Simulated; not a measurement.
**Two structures, one formula**

Two relaxed structures of C2H4OS, singlet (PBE0-D4/def2-TZVP; forces vanish, vibrations not checked).

A:

C1  (0.023, 0.887, -0.659)
C2  (-0.114, -0.037, 0.286)
O3  (0.932, -1.453, 2.241)
S4  (1.105, -1.231, 0.608)
H5  (-0.804, 1.536, -0.921)
H6  (0.380, -2.232, 2.371)
H7  (0.948, 1.005, -1.213)
H8  (-1.032, -0.144, 0.857)
(Å)

B:

C1  (0.295, 0.961, -0.078)
C2  (-0.114, -0.243, 0.281)
O3  (0.781, -1.204, 0.674)
S4  (0.222, -2.760, 0.692)
H5  (-0.436, 1.712, -0.343)
H6  (0.395, -3.041, -0.618)
H7  (1.345, 1.221, -0.101)
H8  (-1.155, -0.552, 0.312)
(Å)

Basis: def2-TZVPP; cores frozen in the correlated methods. B3LYP uses VWN-RPA correlation.

(1) Which structure is lower at CCSD(T), and by how much? (To be estimated.)

T1 diagnostic: at most 0.014.

## Answers

(1) The calculation gives: A, by 35.8 kJ/mol (electronic energy, against the other). By their contacts, A is C₂H₄OS (C=CSO) and B is C₂H₄OS (C=COS).

All methods give the same order:

```
   method  E(B) − E(A) (kJ/mol)
   PBE-D4                  41.9
r2SCAN-D4                  41.4
  PBE0-D4                  40.4
 B3LYP-D4                  36.0
  wB97M-V                  36.1
       HF                  26.9
      MP2                  41.7
     CCSD                  34.1
  CCSD(T)                  35.8
```

For scale, one of the runs: CCSD(T)/def2-TZVPP, 191 basis functions, launched by `dft run in.yaml --threads 2 --pin off --events-out ev --progress --plain --max-ram 4352MiB`. Hardware: 2 CPU threads of an Arm Neoverse V2, shared host. Wall time 46 s; peak host memory 2.1 GiB.
